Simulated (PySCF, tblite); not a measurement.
# C4H7ClO: Lewis adducts, part 4 of 4

tblite 0.8.0 and PySCF 2.14.0. Atoms count from 0. The steps go on from the part before.

## 28. Single point (H−): BP86-D3(BJ)/aug-cc-pVQZ in acetonitrile

Geometry: atom.

What the job is given:

```
{"job": {"kind": "sp", "xc": "BP86", "basis": "aug-cc-pVQZ", "d3": "d3bj", "grid": 2, "solvent": "acetonitrile"}, "charge": -1, "multiplicity": 1}
H      0.000000     0.000000     0.000000
```

Log:

```text
final grid: 5376 points
cycle   1  E = -0.6532235441  dE = -2.553e-02  |g| = 1.393e-01  |ddm| = 1.165e+00
cycle   2  E = -0.6581812409  dE = -4.958e-03  |g| = 7.284e-02  |ddm| = 6.122e-01
cycle   3  E = -0.6613754155  dE = -3.194e-03  |g| = 6.518e-03  |ddm| = 2.356e-01
cycle   4  E = -0.6613924805  dE = -1.707e-05  |g| = 2.049e-04  |ddm| = 1.686e-02
cycle   5  E = -0.6613924951  dE = -1.456e-08  |g| = 3.012e-06  |ddm| = 4.939e-04
cycle   6  E = -0.6613924951  dE = -1.114e-11  |g| = 2.110e-07  |ddm| = 3.219e-05
converged SCF energy = -0.6613924951
```

Wall time 0.05 s (1 thread of Intel Xeon 6975P-C, shared host).

## 29. Single point (C4H7ClFO−): BP86-D3(BJ)/ma-def2-TZVP

Geometry: PBE0-D3(BJ)/ma-def2-SVP.

What the job is given:

```
{"job": {"kind": "sp", "xc": "BP86", "basis": "ma-def2-TZVP", "d3": "d3bj", "grid": 2}, "charge": -1, "multiplicity": 1}
C     -1.998139    -0.015904    -0.104141
C     -0.653788    -0.326662    -0.773777
O     -0.486618    -1.491760    -1.216614
C      0.538988     0.283466     0.018806
C      1.793676     0.111198    -0.786420
Cl     3.300198     0.557769     0.148052
H     -2.797122    -0.328146    -0.792064
H     -2.083989    -0.608717     0.822573
H     -2.121359     1.052274     0.134605
H      0.363318     1.344935     0.252097
H      0.622727    -0.273619     0.968050
H      1.912429    -0.936967    -1.086165
H      1.788815     0.751538    -1.675428
F     -0.712375     0.764663    -1.976738
```

Log:

```text
coarse grid: 12480 points
cycle   1  E = -791.8959570963  dE =  5.097e-01  |g| = 1.201e+00  |ddm| = 2.812e+00
cycle   2  E = -785.9589062641  dE =  5.937e+00  |g| = 3.924e+00  |ddm| = 8.676e+03
cycle   3  E = -792.0176888281  dE = -6.059e+00  |g| = 8.031e-01  |ddm| = 8.675e+03
cycle   4  E = -792.1678509863  dE = -1.502e-01  |g| = 3.250e-01  |ddm| = 2.121e+00
cycle   5  E = -792.1671570650  dE =  6.939e-04  |g| = 3.465e-01  |ddm| = 8.898e-01
cycle   6  E = -792.1868450380  dE = -1.969e-02  |g| = 7.010e-02  |ddm| = 2.240e+00
cycle   7  E = -792.1876643433  dE = -8.193e-04  |g| = 2.917e-02  |ddm| = 4.986e-01
cycle   8  E = -792.1878599188  dE = -1.956e-04  |g| = 7.998e-03  |ddm| = 2.680e-01
cycle   9  E = -792.1878726865  dE = -1.277e-05  |g| = 2.005e-03  |ddm| = 4.178e-02
cycle  10  E = -792.1878733186  dE = -6.321e-07  |g| = 1.073e-03  |ddm| = 6.192e-03
final grid: 117000 points
cycle  11  E = -792.1769128135  dE = -1.023e-04  |g| = 1.279e-02  |ddm| = 2.573e-01
cycle  12  E = -792.1767242581  dE =  1.886e-04  |g| = 3.498e-02  |ddm| = 1.953e-01
cycle  13  E = -792.1769379154  dE = -2.137e-04  |g| = 3.323e-03  |ddm| = 1.877e-01
cycle  14  E = -792.1769400949  dE = -2.179e-06  |g| = 8.714e-04  |ddm| = 3.888e-02
cycle  15  E = -792.1769402982  dE = -2.033e-07  |g| = 3.630e-04  |ddm| = 6.947e-03
cycle  16  E = -792.1769402493  dE =  4.886e-08  |g| = 8.462e-05  |ddm| = 1.554e-03
cycle  17  E = -792.1769401676  dE =  8.168e-08  |g| = 3.092e-05  |ddm| = 2.107e-04
cycle  18  E = -792.1769402508  dE = -8.315e-08  |g| = 1.046e-05  |ddm| = 5.823e-05
cycle  19  E = -792.1769401679  dE =  8.292e-08  |g| = 1.734e-06  |ddm| = 1.931e-05
cycle  20  E = -792.1769402508  dE = -8.295e-08  |g| = 6.103e-07  |ddm| = 9.080e-06
cycle  21  E = -792.1769401679  dE =  8.295e-08  |g| = 1.756e-07  |ddm| = 5.554e-06
cycle  22  E = -792.1769401679  dE = -4.547e-13  |g| = 1.462e-07  |ddm| = 1.964e-06
converged SCF energy = -792.1769401679
```

It took 40 s on 1 thread of Intel Xeon 6975P-C, shared host; peak memory 0.79 GiB.

## 30. Single point (F−): BP86-D3(BJ)/ma-def2-TZVP

Geometry: atom.

What the job is given:

```
{"job": {"kind": "sp", "xc": "BP86", "basis": "ma-def2-TZVP", "d3": "d3bj", "grid": 2}, "charge": -1, "multiplicity": 1}
F      0.000000     0.000000     0.000000
```

Log:

```text
coarse grid: 1088 points
cycle   1  E = -99.7280156267  dE =  2.445e-03  |g| = 9.284e-01  |ddm| = 3.411e-01
cycle   2  E = -95.5080401932  dE =  4.220e+00  |g| = 4.130e+00  |ddm| = 3.228e+00
cycle   3  E = -99.8947205477  dE = -4.387e+00  |g| = 1.034e-01  |ddm| = 2.999e+00
cycle   4  E = -99.8952611924  dE = -5.406e-04  |g| = 1.003e-01  |ddm| = 1.522e-01
cycle   5  E = -99.8967619086  dE = -1.501e-03  |g| = 3.596e-02  |ddm| = 2.928e-02
cycle   6  E = -99.8969683275  dE = -2.064e-04  |g| = 6.808e-03  |ddm| = 1.395e-02
cycle   7  E = -99.8969759393  dE = -7.612e-06  |g| = 1.310e-04  |ddm| = 3.645e-03
final grid: 11608 points
cycle   8  E = -99.9001654246  dE = -6.471e-07  |g| = 5.066e-03  |ddm| = 4.050e-03
cycle   9  E = -99.9001386306  dE =  2.679e-05  |g| = 1.392e-02  |ddm| = 8.190e-03
cycle  10  E = -99.9001691468  dE = -3.052e-05  |g| = 3.849e-04  |ddm| = 6.384e-03
cycle  11  E = -99.9001691733  dE = -2.652e-08  |g| = 7.077e-06  |ddm| = 1.952e-04
cycle  12  E = -99.9001691733  dE = -8.825e-12  |g| = 4.208e-07  |ddm| = 3.232e-06
converged SCF energy = -99.9001691733
```

Run time: 0.09 s. Hardware: 1 thread of Intel Xeon 6975P-C, shared host.

## 31. Single point (C₄H₇ClFO−): BP86-D3(BJ)/ma-def2-TZVP in acetonitrile

Geometry: PBE0-D3(BJ)/ma-def2-SVP.

What the job is given:

```
{"job": {"kind": "sp", "xc": "BP86", "basis": "ma-def2-TZVP", "d3": "d3bj", "grid": 2, "solvent": "acetonitrile"}, "charge": -1, "multiplicity": 1}
C     -1.998139    -0.015904    -0.104141
C     -0.653788    -0.326662    -0.773777
O     -0.486618    -1.491760    -1.216614
C      0.538988     0.283466     0.018806
C      1.793676     0.111198    -0.786420
Cl     3.300198     0.557769     0.148052
H     -2.797122    -0.328146    -0.792064
H     -2.083989    -0.608717     0.822573
H     -2.121359     1.052274     0.134605
H      0.363318     1.344935     0.252097
H      0.622727    -0.273619     0.968050
H      1.912429    -0.936967    -1.086165
H      1.788815     0.751538    -1.675428
F     -0.712375     0.764663    -1.976738
```

Log:

```text
final grid: 117000 points
cycle   1  E = -792.2646554272  dE = -2.333e-03  |g| = 8.342e-02  |ddm| = 3.245e+00
cycle   2  E = -792.2590844253  dE =  5.571e-03  |g| = 1.939e-01  |ddm| = 1.016e+00
cycle   3  E = -792.2661915821  dE = -7.107e-03  |g| = 2.462e-02  |ddm| = 5.981e-01
cycle   4  E = -792.2663017628  dE = -1.102e-04  |g| = 1.023e-02  |ddm| = 4.153e-02
cycle   5  E = -792.2663185923  dE = -1.683e-05  |g| = 3.027e-03  |ddm| = 1.201e-02
cycle   6  E = -792.2663200693  dE = -1.477e-06  |g| = 8.379e-04  |ddm| = 5.386e-03
cycle   7  E = -792.2663202127  dE = -1.434e-07  |g| = 2.290e-04  |ddm| = 1.451e-03
cycle   8  E = -792.2663202240  dE = -1.128e-08  |g| = 8.090e-05  |ddm| = 3.143e-04
cycle   9  E = -792.2663202254  dE = -1.475e-09  |g| = 1.948e-05  |ddm| = 2.871e-04
converged SCF energy = -792.2663202254
```

It took 12 s on 1 thread of Intel Xeon 6975P-C, shared host; peak memory 1.4 GiB.

## 32. Single point (F−): BP86-D3(BJ)/ma-def2-TZVP in acetonitrile

Geometry: atom.

What the job is given:

```
{"job": {"kind": "sp", "xc": "BP86", "basis": "ma-def2-TZVP", "d3": "d3bj", "grid": 2, "solvent": "acetonitrile"}, "charge": -1, "multiplicity": 1}
F      0.000000     0.000000     0.000000
```

Log:

```text
final grid: 11608 points
cycle   1  E = -100.0339041052  dE = -4.275e-04  |g| = 8.691e-02  |ddm| = 1.687e-01
cycle   2  E = -100.0262869395  dE =  7.617e-03  |g| = 2.402e-01  |ddm| = 1.333e-01
cycle   3  E = -100.0351821143  dE = -8.895e-03  |g| = 6.037e-03  |ddm| = 9.391e-02
cycle   4  E = -100.0351879275  dE = -5.813e-06  |g| = 2.789e-05  |ddm| = 2.573e-03
cycle   5  E = -100.0351879277  dE = -1.886e-10  |g| = 2.562e-05  |ddm| = 5.250e-05
converged SCF energy = -100.0351879277
```

Run time: 0.07 s. Hardware: 1 thread of Intel Xeon 6975P-C, shared host.

## 33. Lewis adducts: BP86-D3(BJ)/ma-def2-TZVP

This step combines the energies above: geometries from PBE0-D3(BJ)/ma-def2-SVP, zero-point and thermal terms from PBE0-D3(BJ)/ma-def2-SVP.

What the job is given:

```
{"job": {"kind": "la", "atoms": [1], "partners": ["H-", "F-"], "geom": {"xc": "PBE0", "basis": "ma-def2-SVP", "d3": "d3bj", "grid": 1}, "hess": 1, "level": {"xc": "BP86", "basis": "ma-def2-TZVP", "d3": "d3bj", "solvents": ["acetonitrile"]}}, "charge": 0, "multiplicity": 1}
C     -2.022757    -0.084358    -0.139675
C     -0.663796    -0.341358    -0.735561
O     -0.518050    -0.953807    -1.768318
C      0.522152     0.220935     0.021655
C      1.820809     0.042381    -0.729775
Cl     3.196513     0.713879     0.202014
H     -2.780709    -0.684698    -0.657881
H     -2.034624    -0.303598     0.938639
H     -2.271406     0.983474    -0.253503
H      0.336509     1.285208     0.244577
H      0.569655    -0.279078     1.004745
H      2.037045    -1.016596    -0.914566
H      1.801534     0.559804    -1.696959
```

Output (the driver's rows laid out field by field):

```text
Lewis adducts, BP86-D3(BJ)/ma-def2-TZVP // PBE0-D3(BJ)/ma-def2-SVP

row 1
  formula                 C4H8ClO
  charge                  -1
  multiplicity            1
  smiles                  C[C@@H]([O-])CCCl
  kept                    yes
  pieces                  1
  point_group             C1
  partner                 H-
  start_atom              1
  bound_to                1 C 1.149
  nearest                 1 C 1.149
  parent_bonds_kept       yes
  electronic              192.54
  enthalpy                176.06
  free_energy             141.61
  solution                acetonitrile 80.95
  partner_charge          -0.004

row 2
  formula                 C4H7ClFO
  charge                  -1
  multiplicity            1
  smiles                  CC(=O)CCCl.[F-]
  kept                    no
  pieces                  2
  point_group             C1
  partner                 F-
  start_atom              1
  nearest                 1 C 1.625
  parent_bonds_kept       yes
  electronic              123.46
  enthalpy                123.64
  free_energy             84.82
  solution                acetonitrile -23.06
  partner_charge          -0.55
```

Wall time 1.9 min (1 thread of Intel Xeon 6975P-C, shared host).

Energy given off on binding (kJ/mol, gas phase, 298 K for the thermal columns):

| partner | nearest atom | electronic | enthalpy | free energy |
| --- | --- | --- | --- | --- |
| H- | C1, 1.15 Å | 192.5 | 176.1 | 141.6 |
| F- | C1, 1.62 Å | 123.5 | 123.6 | 84.8 |

Enthalpies in a continuum (kJ/mol, same sign): acetonitrile: H- 81.0, F- -23.1.

## 34. Outcome

This closing draws on all 4 parts.

```
                                              quantity                  value
             strongest single infrared mode (GFN2-xTB)  1780 cm⁻¹, 305 km/mol
                          zero-point energy (GFN2-xTB)          63.5 kcal/mol
                                           point group                     C1
                  rotational constants (main isotopes)   8.54, 1.16, 1.05 GHz
binding enthalpy (−ΔH), H- (wB97X-D3(BJ)/ma-def2-TZVP)           175.6 kJ/mol
binding enthalpy (−ΔH), F- (wB97X-D3(BJ)/ma-def2-TZVP)           113.4 kJ/mol
 binding enthalpy (−ΔH), H- (BP86-D3(BJ)/ma-def2-TZVP)           176.1 kJ/mol
 binding enthalpy (−ΔH), F- (BP86-D3(BJ)/ma-def2-TZVP)           123.6 kJ/mol
```

In words: No mode is imaginary among the 33: a minimum at this level. The strongest single mode, at 1780 cm⁻¹, moves mainly C1 and O2. GFN2-xTB is a fitted tight-binding method: band positions and strengths are rough. Its intensities can rank the bands wrongly. Over 3 steps the energy fell by 0.029 eV; of the close pairs, C0–H7 changed most, 1.087 to 1.100 Å (PBE0/ma-def2-SVP). At wB97X-D3(BJ)/ma-def2-TZVP the binding enthalpy (−ΔH) runs from 113.4 kJ/mol (F-) to 175.6 kJ/mol (H-). At BP86-D3(BJ)/ma-def2-TZVP the binding enthalpy (−ΔH) runs from 123.6 kJ/mol (F-) to 176.1 kJ/mol (H-).
